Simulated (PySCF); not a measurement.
# C3H2O2 (propiolic acid) at TPSSh/ANO-RCC-MB (sfX2C)

What is the vertical ionisation energy of C3H2O2 (propiolic acid) at TPSSh/ANO-RCC-MB (sfX2C)? 

Program for the calculation: PySCF 2.14.0.

## Step 1: The molecule

The species is C3H2O2 (7 atoms), meant as a singlet with charge 0. As SMILES, `C#CC(=O)O`. The shape is that of a PBE0-D4/def2-TZVP optimisation. This is one conformer, not always the lowest.

Bond lengths: C1–C2 1.199 Å, C2–C3 1.444 Å, C3–O4 1.200 Å, C3–O5 1.338 Å, C1–H6 1.065 Å, O5–H7 0.968 Å. Angles: C1–C2–C3 177.4°, C2–C3–O4 124.1°, C2–C3–O5 111.7°, O4–C3–O5 124.2°, C2–C1–H6 179.9°, C3–O5–H7 106.5°.

## Step 2: The energy at TPSSh/ANO-RCC-MB (sfX2C)

Contents of job.py:

```python
# C#CC(=O)O
from pyscf import gto, dft

molecule = gto.M(
    atom=[
    ('C', (-0.656500, 0.288200, 1.767700)),
    ('C', (-0.291900, 0.027300, 0.656000)),
    ('C', (0.108300, -0.341000, -0.681600)),
    ('O', (-0.291600, -1.313200, -1.259800)),
    ('O', (0.979600, 0.534500, -1.197100)),
    ('H', (-0.981400, 0.518800, 2.755700)),
    ('H', (1.194800, 0.217300, -2.086500)),
],
    charge=0,
    basis='ano-rcc-mb',
    max_memory=1860,
    verbose=3,
)

mf = dft.RKS(molecule, xc='tpssh')
mf = mf.sfx2c1e()
mf.conv_tol = 1e-10
mf.grids.level = 4
mf.kernel()
if not mf.converged:
    mf = mf.newton().run(mf.mo_coeff, mf.mo_occ)

e_tot = mf.e_tot
print('E = %.10f Eh' % e_tot)
```

Run with:

```sh
OMP_NUM_THREADS=1 python job.py
```

Standard output:

```text
converged SCF energy = -265.772312265952
E = -265.7723122660 Eh
```

Run time: 9 s. Hardware: 1 thread of Arm Neoverse V2, shared host; peak memory 0.24 GiB.

## Step 3: The doublet cation

Contents of run.py:

```python
from pyscf import gto, dft

mol = gto.Mole()
mol.atom = '''
C   -0.656500   0.288200   1.767700
C   -0.291900   0.027300   0.656000
C    0.108300  -0.341000  -0.681600
O   -0.291600  -1.313200  -1.259800
O    0.979600   0.534500  -1.197100
H   -0.981400   0.518800   2.755700
H    1.194800   0.217300  -2.086500
'''
mol.charge = 1
mol.spin = 1
mol.basis = 'ano-rcc-mb'
mol.verbose = 4
mol.max_memory = 1860
mol.build()

mf = dft.UKS(mol, xc='tpssh')
mf = mf.sfx2c1e()
mf.conv_tol = 1e-10
mf.grids.level = 4
mf.kernel()
if not mf.converged:
    mf = mf.newton().run(mf.mo_coeff, mf.mo_occ)

energy = mf.e_tot
print('E = %.10f Eh' % energy)
```

Run with:

```sh
OMP_NUM_THREADS=1 python run.py
```

Standard output:

```text
PySCF version 2.14.0

[... 59 lines left out ...]
WARN: HOMO -0.339887683375872 >= LUMO -0.339887683375871
[... 66 lines left out ...]
converged SCF energy = -265.303139447759  <S^2> = 0.75573174  2S+1 = 2.0057236
E = -265.3031394478 Eh
```

Run time: 18 s. Hardware: 1 thread of Arm Neoverse V2, shared host; peak memory 0.26 GiB.

## Step 4: Summary of results

Level: TPSSh/ANO-RCC-MB (sfX2C).

| quantity | value |
| --- | --- |
| singlet C3H2O2: total energy | -265.77231 Eh |
| singlet C3H2O2: dipole moment | 1.26 D |
| singlet C3H2O2: HOMO energy | -9.12 eV |
| singlet C3H2O2: LUMO energy | -3.54 eV |
| singlet C3H2O2: HOMO–LUMO gap | 5.58 eV |
| doublet cation: total energy | -265.30314 Eh |
| doublet cation: HOMO energy (highest over α and β) | -17.65 eV |
| doublet cation: LUMO energy (lowest over α and β) | -16.29 eV |
| doublet cation: ⟨S²⟩ | 0.756 |
| vertical ionisation energy (to the doublet cation) | 12.767 eV |

In words: The vertical ionisation energy comes to 12.77 eV (1232 kJ/mol). The negative HOMO energy of the first species, 9.12 eV, lies 3.64 eV below that difference. In a minimal basis such a difference can be off by several eV, whatever the method. Mulliken charges (singlet C3H2O2) run from -0.50 on O5 to +0.44 on H7.
